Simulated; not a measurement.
# 1T (CdI2-type) ZrSe₂

Method: PBE0-D3(BJ) (PAW).

Cell: relaxed with PBE-D3(BJ): a = 3.735 Å, b = 3.735 Å, c = 6.031 Å, α = 90.00°, β = 90.00°, γ = 120.00°.

```yaml
interlayer_binding_energy: 32.7 meV/Å²
```

Static lattice: no zero-point or thermal effects.
